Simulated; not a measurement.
A run for the program: R-r2SCAN/cc-pVTZ on BH3 (SMILES B), a point of a bond scan (R = 1.189 Å).

Input:
```yaml
crystal:
  periodic: [false, false, false]
  atoms:
    - {symbol: B, position_ang: [0.00000000, 0.00000000, 0.00000000]}
    - {symbol: H, position_ang: [-0.12726275, 1.18258355, -0.00144508]}
    - {symbol: H, position_ang: [-0.96039555, -0.70151079, -0.01499152]}
    - {symbol: H, position_ang: [1.08765831, -0.48107276, 0.01643660]}
basis:
  gaussian:
    orbitals: cc-pVTZ
    pivot_positions_ang: [[0.00000000, 0.00000000, 0.00000000], [-0.12726275, 1.18258355, -0.00144508], [-0.96039555, -0.70151079, -0.01499152], [1.08765831, -0.48107276, 0.01643660]]
hamiltonian:
  xc: {name: r2SCAN}
scf: {lower_state_search: off}
output: {orbitals: {seedname: ./end}}
```

What total energy does the run end on?

-26.5862 hartree.
